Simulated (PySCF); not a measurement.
## C2H8O3: acetylene and 3 × water

Made of acetylene and 3 × water. The whole: neutral, singlet.

Parts: 1 = acetylene (C#C), atoms 1–4; 2 = water (O), atoms 5–7; 3 = water (O), atoms 8–10; 4 = water (O), atoms 11–13.

Coordinates in Å:
```
C1      0.411   -2.493    2.151
C2      1.557   -2.305    1.807
H3     -0.607   -2.674    2.443
H4      2.585   -2.111    1.521
O5      2.378    0.769    2.462
H6      2.455    0.277    3.312
H7      1.564    0.422    2.077
O8      3.083   -1.046    4.350
H9      3.751   -1.220    3.658
H10     2.464   -1.780    4.251
O11     4.276   -0.986    1.868
H12     3.690   -0.188    1.884
H13     5.130   -0.689    1.539
```

In these coordinates O5···H12 is 1.724 Å. Part 4 is then moved rigidly along that line, all else held; at short range other atoms may come into contact.

The starting structure comes from a short search with a few starts; no frequency run checks that it is a minimum, and another way of binding may lie lower.

Level of theory: PBE0-D3(BJ)/def2-SVPD interaction energy, counterpoise and uncorrected, gas phase, in PySCF 2.14.0. Density fitting is used. The geometry comes from PBE0-D3(BJ)/def2-SVP.

Energies in kcal/mol, cluster less frozen parts; CP is counterpoise-corrected. Electrostatic, Pauli, orbital and dispersion terms sum to the uncorrected value; Pauli holds the exchange-correlation of the frozen density too, and orbital the superposition error (at most 3.17 kcal/mol here).

The energy holds the contacts among the parts that stay, so it needn't fall to zero.

Results

```tsv
O5···H12 (Å)	CP	uncorrected	electrostatic	Pauli	orbital	dispersion
1.379	-12.40	-15.58	-68.33	100.16	-44.41	-3.00
1.465	-16.67	-19.76	-61.11	82.06	-37.73	-2.98
1.552	-19.35	-22.36	-54.97	68.11	-32.55	-2.95
1.638	-20.87	-23.82	-49.73	57.33	-28.49	-2.93
1.724	-21.57	-24.47	-45.25	48.95	-25.27	-2.90
1.810	-21.70	-24.54	-41.40	42.41	-22.68	-2.87
1.896	-21.42	-24.21	-38.07	37.26	-20.57	-2.83
2.155	-19.27	-21.90	-30.49	27.41	-16.09	-2.73
2.586	-14.70	-17.13	-23.06	20.52	-12.06	-2.53
3.448	-9.01	-11.12	-17.45	17.65	-9.18	-2.15
5.172	-6.46	-7.86	-15.91	17.60	-7.82	-1.73
```

The 11 runs took 14 min in all, one thread each of Intel Xeon on a shared host, launched as `OMP_NUM_THREADS=1 python cluster_run.py task.json out`.
